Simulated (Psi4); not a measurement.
# C3H4N2 (imidazole) at B3LYP/def2-SVP

Aim: the vertical singlet–triplet gap of C3H4N2 (imidazole) at B3LYP/def2-SVP, from 2 runs. 

The results are computed with Psi4 1.11.

2 further runs of the same task are left out: 2 set aside as unsound or not needed. Runs told in other sessions of the task aren't counted.

## Step 1: Starting point

C3H4N2: 9 atoms, total charge 0, spin state singlet. SMILES: `c1c[nH]cn1`. The coordinates come from a PBE0-D4/def2-TZVP relaxation.

Bond lengths: C1–C2 1.365 Å, C2–N3 1.369 Å, N3–C4 1.355 Å, C1–N5 1.368 Å, C4–N5 1.307 Å, C1–H6 1.079 Å, C2–H7 1.077 Å, N3–H8 1.004 Å, C4–H9 1.080 Å. Some angles: C1–C2–N3 105.1°, C2–C1–N5 110.6°, C2–N3–C4 107.4°, N3–C4–N5 111.6°, C1–N5–C4 105.4°, C1–C2–H7 132.5°, N3–C2–H7 122.4°, C2–C1–H6 127.8°, N5–C1–H6 121.6°, C2–N3–H8 126.2°.

## Step 2: The energy at B3LYP/def2-SVP

input.json

```json
{
 "schema_name": "qcschema_input",
 "schema_version": 1,
 "molecule": {
  "schema_name": "qcschema_molecule",
  "schema_version": 2,
  "symbols": ["C", "C", "N", "C", "N", "H", "H", "H", "H"],
  "geometry": [0.00266451, 2.15251144, -0.8811226, 1.33864419, -0.00844708, -1.33066955, 0.38427581, -1.74656047, 0.3298328, -1.45123407, -0.58171439, 1.68376487, -1.72936397, 1.77424496, 0.99945725, 0.19449061, 3.95774791, -1.80907261, 2.83334197, -0.45570745, -2.6378498, 0.94344577, -3.55149459, 0.5091867, -2.51622703, -1.54058033, 3.13645404],
  "molecular_charge": 0,
  "molecular_multiplicity": 1,
  "fix_symmetry": "c1"
 },
 "driver": "energy",
 "model": {
  "method": "b3lyp",
  "basis": "def2-SVP"
 },
 "keywords": {
  "reference": "rks",
  "puream": true,
  "e_convergence": 1e-09,
  "d_convergence": 1e-08,
  "scf_type": "pk",
  "dft_radial_points": 99,
  "dft_spherical_points": 590
 }
}
```

The run is started by

```
$ psi4 --qcschema input.json -n 1 --memory 2200MB
```

stdout:

```text
Psi4 1.11 release

   => Loading Basis Set <=

    Name: DEF2-SVP
    Role: ORBITAL
    Keyword: BASIS

         ---------------------------------------------------------
                                   SCF
                              RKS Reference
                        1 Threads,   2098 MiB Core
         ---------------------------------------------------------

  ==> Geometry <==

    Molecular point group: c1
    Full point group: C1

    Geometry (in Bohr), charge = 0, multiplicity = 1:

       Center              X                  Y                   Z               Mass
    ------------   -----------------  -----------------  -----------------  -----------------
         C            0.277337309392     1.894809372223    -1.049710167179    12.000000000000
         C            1.613316989392    -0.266149147777    -1.499257117179    12.000000000000
         N            0.658948609392    -2.004262537777     0.161245232821    14.003074004430
         C           -1.176561270608    -0.839416457777     1.515177302821    12.000000000000
         N           -1.454691170608     1.516542892223     0.830869682821    14.003074004430
         H            0.469163409392     3.700045842223    -1.977660177179     1.007825032230
         H            3.108014769392    -0.713409517777    -2.806437367179     1.007825032230
         H            1.218118569392    -3.809196657777     0.340599132821     1.007825032230
         H           -2.241554230608    -1.798282397777     2.967866472821     1.007825032230

  Running in c1 symmetry.

  Rotational constants: A =      0.32905  B =      0.31728  C =      0.16153 [cm^-1]
  Rotational constants: A =   9864.63803  B =   9511.88573  C =   4842.52547 [MHz]
  Nuclear repulsion =  164.120452259166228

  Charge       = 0
  Multiplicity = 1
  Electrons    = 36
  Nalpha       = 18
  Nbeta        = 18

  ==> Algorithm <==

  SCF Algorithm Type is PK.
  DIIS enabled.
  MOM disabled.
  Fractional occupation disabled.
  Guess Type is SAD.
  Energy threshold   = 1.00e-09
  Density threshold  = 1.00e-08
  Integral threshold = 1.00e-12

  ==> Primary Basis <==

  Basis Set: DEF2-SVP
    Blend: DEF2-SVP
    Number of shells: 42
    Number of basis functions: 90
    Number of Cartesian functions: 95
    Spherical Harmonics?: true
    Max angular momentum: 2

  ==> DFT Potential <==

   => LibXC <=

    Version 7.1.2

   => Composite Functional: B3LYP <=

    B3LYP Hyb-GGA Exchange-Correlation Functional

    Deriv               =              1
    GGA                 =           TRUE
    Meta                =          FALSE

    Exchange Hybrid     =           TRUE
    MP2 Hybrid          =          FALSE

   => Exchange Functionals <=

    0.0800   Slater exchange
    0.7200         Becke 88

   => Exact (HF) Exchange <=

    0.2000               HF

   => Correlation Functionals <=

    0.1900   Vosko, Wilk & Nusair (VWN5_RPA)
    0.8100   Lee, Yang & Parr

   => LibXC Density Thresholds  <==

    XC_HYB_GGA_XC_B3LYP:  1.00E-15

   => Molecular Quadrature <=

    Radial Scheme          =       TREUTLER
    Pruning Scheme         =           NONE
    Nuclear Scheme         =       TREUTLER

    Blocking Scheme        =         OCTREE
    BS radius alpha        =              1
    Pruning alpha          =              1
    Radial Points          =             99
    Spherical Points       =            590
    Total Points           =         492021
    Total Blocks           =           3491
    Max Points             =            256
    Max Functions          =             90
    Weights Tolerance      =       1.00E-15

  ==> Integral Setup <==

  Using in-core PK algorithm.
   Calculation information:
      Number of atoms:                   9
      Number of AO shells:              42
      Number of primitives:             80
      Number of atomic orbitals:        95
      Number of basis functions:        90

      Integral cutoff                 1.00e-12
      Number of threads:                 1

  Performing in-core PK
  Using 16773120 doubles for integral storage.
  We computed 399058 shell quartets total.
  Whereas there are 408156 unique shell quartets.

  ==> DiskJK: Disk-Based J/K Matrices <==

    J tasked:                  Yes
    K tasked:                  Yes
    wK tasked:                  No
    Memory [MiB]:              500
    Schwarz Cutoff:          1E-12

  Cached 50.0% of DFT collocation blocks in 0.552 [GiB].

  Minimum eigenvalue in the overlap matrix is 1.7941446003E-03.
  Reciprocal condition number of the overlap matrix is 2.9546117684E-04.
    Using symmetric orthogonalization.

  ==> Pre-Iterations <==

  SCF Guess: Superposition of Atomic Densities via on-the-fly atomic UHF (no occupation information).

   -------------------------
    Irrep   Nso     Nmo
   -------------------------
     A         90      90
   -------------------------
    Total      90      90
   -------------------------

  ==> Iterations <==

                        Total Energy        Delta E     RMS |[F,P]|

   @RKS iter SAD:  -225.94866037542735   -2.25949e+02   0.00000e+00
   @RKS iter   1:  -225.77287770876188    1.75783e-01   7.93815e-03 DIIS/ADIIS
   @RKS iter   2:  -225.59261598318952    1.80262e-01   1.05751e-02 DIIS/ADIIS
   @RKS iter   3:  -226.03601342195850   -4.43397e-01   2.13339e-03 DIIS/ADIIS
   @RKS iter   4:  -226.05080678572250   -1.47934e-02   8.89882e-04 DIIS/ADIIS
   @RKS iter   5:  -226.05349730134535   -2.69052e-03   2.24563e-04 DIIS/ADIIS
   @RKS iter   6:  -226.05365531015548   -1.58009e-04   8.06357e-05 DIIS
   @RKS iter   7:  -226.05367932225946   -2.40121e-05   1.00903e-05 DIIS
   @RKS iter   8:  -226.05367961496972   -2.92710e-07   5.36372e-06 DIIS
   @RKS iter   9:  -226.05367972811987   -1.13150e-07   5.69465e-07 DIIS
   @RKS iter  10:  -226.05367972878861   -6.68734e-10   4.31213e-07 DIIS
   @RKS iter  11:  -226.05367972954264   -7.54028e-10   5.70079e-08 DIIS
   @RKS iter  12:  -226.05367972955648   -1.38414e-11   6.90320e-09 DIIS
  Energy and wave function converged.

  ==> Post-Iterations <==

   Electrons on quadrature grid:
      Ntotal   =   36.0000000244 ; deviation = 2.443e-08

    Orbital Energies [Eh]
    ---------------------

    Doubly Occupied:

       1A    -14.385806     2A    -14.297486     3A    -10.233880
       4A    -10.211690     5A    -10.191648     6A     -1.013015
       7A     -0.863509     8A     -0.737895     9A     -0.615081
      10A     -0.589455    11A     -0.561779    12A     -0.443777
      13A     -0.439713    14A     -0.437111    15A     -0.407337
      16A     -0.285918    17A     -0.263669    18A     -0.234176

    Virtual:

      19A      0.026737    20A      0.044806    21A      0.068848
      22A      0.103016    23A      0.108936    24A      0.129440
      25A      0.209156    26A      0.228528    27A      0.252458
      28A      0.311897    29A      0.357335    30A      0.399689
      31A      0.410417    32A      0.475196    33A      0.478507
      34A      0.524710    35A      0.530014    36A      0.558126
      37A      0.570641    38A      0.619906    39A      0.639741
      40A      0.691251    41A      0.697917    42A      0.735810
      43A      0.768493    44A      0.787343    45A      0.826733
      46A      0.848950    47A      0.876969    48A      0.957446
      49A      1.014910    50A      1.091991    51A      1.170379
      52A      1.190813    53A      1.205386    54A      1.283210
      55A      1.332875    56A      1.342813    57A      1.378877
      58A      1.529283    59A      1.618013    60A      1.651705
      61A      1.687660    62A      1.746298    63A      1.755028
      64A      1.820392    65A      1.905576    66A      1.911047
      67A      1.923528    68A      1.977681    69A      1.988706
      70A      2.044795    71A      2.084062    72A      2.157942
      73A      2.234933    74A      2.377365    75A      2.396209
      76A      2.478841    77A      2.490195    78A      2.506028
      79A      2.680728    80A      2.731403    81A      2.750472
      82A      2.797626    83A      2.817611    84A      2.878271
      85A      2.906461    86A      2.986252    87A      3.116973
      88A      3.362682    89A      3.420446    90A      3.637326

    Final Occupation by Irrep:
              A
    DOCC [    18 ]
    NA   [    18 ]
    NB   [    18 ]

  @RKS Final Energy:  -226.05367972955648

   => Energetics <=

    Nuclear Repulsion Energy =            164.1204522591662283
    One-Electron Energy =                -629.5464399073754294
    Two-Electron Energy =                 264.9413070814991897
    DFT Exchange-Correlation Energy =     -25.5689991628464171
    Empirical Dispersion Energy =           0.0000000000000000
    VV10 Nonlocal Energy =                  0.0000000000000000
    Total Energy =                       -226.0536797295564497

Computation Completed

Properties will be evaluated at   0.000000,   0.000000,   0.000000 [a0]

Properties computed using the SCF density matrix

 Multipole Moments:

 ------------------------------------------------------------------------------------
     Multipole            Electronic (a.u.)      Nuclear  (a.u.)        Total (a.u.)
 ------------------------------------------------------------------------------------

 L = 1.  Multiply by 2.5417464519 to convert [e a0] to [Debye]
 Dipole X            :         -0.5593099            1.2681028            0.7087928
 Dipole Y            :          0.0220184           -1.2994176           -1.2773992
 Dipole Z            :          0.5484757           -0.7335674           -0.1850917
 Magnitude           :                                                    1.4725471

 ------------------------------------------------------------------------------------

	total time  =         18 seconds =       0.30 minutes

    Psi4 run time: 0:00:17.52
```

The result, in JSON:

```text
{
 "driver": "energy",
 "model": {
  "method": "b3lyp",
  "basis": "def2-SVP"
 },
 "success": true,
 "return_result": -226.05367972955648,
 "properties": {
  "calcinfo_nbasis": 90,
  "calcinfo_nmo": 90,
  "calcinfo_nalpha": 18,
  "calcinfo_nbeta": 18,
  "calcinfo_natom": 9,
  "nuclear_repulsion_energy": 164.12045225916623,
  "return_energy": -226.05367972955648,
  "scf_one_electron_energy": -629.5464399073754,
  "scf_two_electron_energy": 264.9413070814992,
  "scf_xc_energy": -25.568999162846417,
  "scf_dipole_moment": [0.7087928159235395, -1.2773992445750375, -0.18509169252081858],
  "scf_total_energy": -226.05367972955648,
  "scf_iterations": 12
 }
}
```

Run time: 19 s. Hardware: 1 thread of AMD EPYC 7R43 (Zen 3), shared host; peak memory 0.92 GiB.

[end of part 1 of 2]
